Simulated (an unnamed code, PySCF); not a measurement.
This PySCF input computes a CAM-B3LYP/def2-TZVPD energy:

```python
from pyscf import gto, scf, dft

mol = gto.M(
    atom='''
    Al    0.23187625    0.21393038    0.53732096
    F    -1.39691768   -0.36452529   -0.00911648
    F    -0.33054831    0.98196711   -1.00539505
    F     1.39253363   -0.92645237    0.23838126
    ''',
    basis='def2-tzvpd',
    charge=0,
    spin=2,
    verbose=4,
)

mf = dft.UKS(mol, xc='camb3lyp').density_fit(auxbasis='def2-universal-jkfit')
mf.grids.level = 3
mf.conv_tol = 1e-9
mf.max_cycle = 100
mf.max_memory = 1500
mf.kernel()
if not mf.converged:
    mf = mf.newton()
    mf.kernel(mf.make_rdm1())
for _ in range(2):
    mo, _, stable, _ = mf.stability(return_status=True)
    if stable:
        break
    mf.kernel(mf.make_rdm1(mo, mf.mo_occ))
mf.analyze()
```

Write the same calculation for the unnamed code and say what it gives.


Unnamed-code input:
```yaml
crystal:
  periodic: [false, false, false]
  atoms:
    - {symbol: Al, position_ang: [0.23187625, 0.21393038, 0.53732096]}
    - {symbol: F, position_ang: [-1.39691768, -0.36452529, -0.00911648]}
    - {symbol: F, position_ang: [-0.33054831, 0.98196711, -1.00539505]}
    - {symbol: F, position_ang: [1.39253363, -0.92645237, 0.23838126]}
basis:
  gaussian:
    orbitals: def2-TZVPD
hamiltonian:
  xc: {name: CAM-B3LYP}
magnetization: {spin_polarized: true, initial_magnetization: 2}
output: {forces: true}
```
It gives -542.06265 Eh, and PySCF -542.06269 Eh, a difference of 0.04 mEh, from the treatment of integrals and grids.
